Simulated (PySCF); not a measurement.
The scaffold NC-X carries different groups X. All species are isolated molecules in the gas phase. One relaxed conformer stands for each flexible species; it need not be the lowest. Strings in code marks are SMILES.

These are PySCF with PBE-D3(BJ)/def2-TZVP // B3LYP-D3(BJ)/def2-TZVP values and carry that method's errors. Delta-SCF ions had no search for a lower state. Excitations are Tamm–Dancoff values on a coarser integration grid. The basis has no diffuse functions, so Rydberg states are missing or too high.

A: X = cyanomethyl (`N#CCC#N`)
B: X = boryl
C: X = methylsulfinyl
D: X = vinyl (`C(#N)C=C`)
E: X = methyl

Q: Pick the species with the lowest vertical ionisation energy (Delta-SCF).

A: C (10.03 eV); next is D (10.72 eV).
